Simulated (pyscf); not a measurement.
`[F][Mo]([F])([F])([F])([F])[F]` + `[H][H]` → `[FH]` + `[F][MoH]([F])([F])([F])[F]` (four-centre exchange; singlet surface; F–Mo, H–H broken, F–H, H–Mo formed). PySCF, gas phase, ωB97X-D3(BJ)/def2-SVP geometries. Rate constants from transition-state theory, ωB97M-D3(BJ)/def2-TZVP energies (ideal gas, 1 atm, RRHO with modes under 100 cm⁻¹ raised to 100, one conformer, R ln 2 for chiral ones without a mode under 150 cm⁻¹; no tunnelling), k in cm³ molecule⁻¹ s⁻¹.

| T (K) | 1000/T | log10 k |
|---|---|---|
| 298 | 3.354 | -42.89 |
| 600 | 1.667 | -27.08 |
| 900 | 1.111 | ? |
| 1200 | 0.833 | -19.13 |

Problem. Fit an Arrhenius line to the three values, give the activation energy, and predict k at 900 K.

Solution. Least squares gives log10 k = -11.32 − 9.42 × 1000/T, so Ea = 9.42 × ln 10 × 1.987 = 43.1 kcal/mol, against an electronic barrier of 40.0. At 900 K the line gives -21.79; the computed value is -21.82 (ΔG‡ = 66.6 kcal/mol), close to the line. At the saddle there is also a short H–Mo contact that neither side keeps. One saddle was located; it need not be the lowest between these sides. Elements past Kr carry the def2 core potentials, without spin-orbit coupling.
